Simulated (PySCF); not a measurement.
All of these have the formula C5H8O. Computed with PySCF 2.14.0, density-fitted response routines, TDDFT wB97X-D/def2-SVPD, vertical, gas phase, core orbitals frozen in the response. Geometries: PBE0-D3(BJ)/def2-SVP; one conformer of each isolated species. Triplets are in the Tamm–Dancoff approximation.

A. `C/C=C(/C)C=O`
B. `C=CC(=O)CC`
C. `C#CC(C)(C)O`

Lowest singlet levels (six at most, fewer where fewer were computed) with oscillator strengths:

1. 320 nm (f 0.000); 196 nm (f 0.341); 174 nm (f 0.001); 165 nm (f 0.002); 163 nm (f 0.014); 161 nm (f 0.101); T1 3.39 eV
2. 191 nm (f 0.000); 181 nm (f 0.004); 178 nm (f 0.001); 165 nm (f 0.052); 160 nm (f 0.059); 156 nm (f 0.050); T1 5.43 eV
3. 325 nm (f 0.000); 219 nm (f 0.353); 171 nm (f 0.000); 166 nm (f 0.003); 163 nm (f 0.016); 162 nm (f 0.000); T1 3.32 eV

Problem. Which spectrum belongs to which structure?

Solution. 1 = B, 2 = C, 3 = A.
- A: S1 at 3.81 eV, HOMO→LUMO (95%); Löwdin shares by element: HOMO oxygen 60%, carbon 24% or more, hydrogen 8% or more; LUMO carbon 62% or more, oxygen 23%; HOMO -9.30 and LUMO 0.13 eV; point group Cs, 3 of its 6 listed states under f = 0.0005.
- B: S1 at 3.88 eV, HOMO→LUMO (94%); Löwdin shares by element: HOMO oxygen 61%, carbon 32% or more; LUMO carbon 64% or more, oxygen 22%; HOMO -9.34 and LUMO 0.07 eV.
- C: S1 at 6.47 eV, HOMO→LUMO+1 (44%), HOMO-1→LUMO+1 (18%), HOMO→LUMO (12%); Löwdin shares by element: HOMO carbon 71% or more, oxygen 12% (atoms not listed hold the other 16%); LUMO carbon 40% or more, oxygen 17% (atoms not listed hold the other 42%); HOMO -9.77 and LUMO 2.04 eV.
A and B have S1 within 0.07 eV of each other; their strongest listed levels stand at 5.65 eV (f 0.353) and 6.33 eV (f 0.341).

Cost: 3 timed runs behind this (TDDFT wB97X-D/def2-SVPD; inputs of 14 atoms) took 55 s to 3.5 min of wall time each, on one thread (processor not recorded).
